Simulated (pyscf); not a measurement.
HO–CH₂–GaH₂ → H₃C–O–GaH₂, a concerted two-bond exchange (singlet surface; C–Ga, H–O broken, C–H, Ga–O formed). PySCF, gas phase, ωB97X-D3(BJ)/def2-SVP geometries. Correlated levels are frozen-core, on RHF or UHF. ΔMP2 is the change of the MP2 total energy from the triple- to the quadruple-zeta basis. Energies in kcal/mol from the reactant's lowest minimum found.

Small-basis levels: PySCF, no dispersion term, spherical d functions. AM1 to PM7: differences of heats of formation from MOPAC, which are fitted to 298 K values and so differ in kind from electronic energies by zero-point and thermal terms. GFN2-xTB: tblite. Cost: rough CPU time at the saddle relative to B3LYP/6-31G*+LANL2DZ, from one job on a shared machine.

```tsv
level	barrier	reaction energy	cost
HF/STO-3G	109.0	-30.7	0.09
HF/6-31G*+LANL2DZ	86.7	-31.4	0.10
SVWN5/6-31G*+LANL2DZ	53.0	-31.6	0.7
PBE/6-31G*+LANL2DZ	55.6	-32.2	1
B3LYP/3-21G	57.0	-35.3	0.9
B3LYP/LANL2DZ	68.1	-32.3	0.9
B3LYP/6-31G*+LANL2DZ	64.0	-33.3	1
M06-2X/6-31G*+LANL2DZ	66.1	-30.7	2
B3LYP/def2-SVP	65.7	-26.6	2
GFN2-xTB	49.8	-35.8	–
AM1	90.1	+8.3	–
PM3	87.1	+0.3	–
CCSD(T)/def2-TZVPP + ΔMP2(QZVPP)	65.2	-24.1	–
```

Against the last row the barrier runs from -15.4 (GFN2-xTB) to +43.7 kcal/mol (HF/STO-3G). CCSD(T)/def2-TZVPP + ΔMP2(QZVPP) has limits of its own. HO–CH₂–GaH₂ lies 45.8 kcal/mol over its isomer H₃C–GaH–OH (electronic energy, ωB97M-D3(BJ)/def2-TZVP). H₃C–O–GaH₂ lies 21.8 kcal/mol over its isomer H₃C–GaH–OH (electronic energy, ωB97M-D3(BJ)/def2-TZVP). This is the saddle that the search found; another between the same sides may lie lower. The CCSD(T) − MP2 part came from the unnamed code, without density fitting, on the same reference. The frozen core leaves the outer d or s,p core shells of the metals and heavy elements correlated in the MP2 and CC values, and def2-TZVPP describes them poorly, which can shift differences by a few kcal/mol. In the def2 sets elements up to Kr have no core potential.
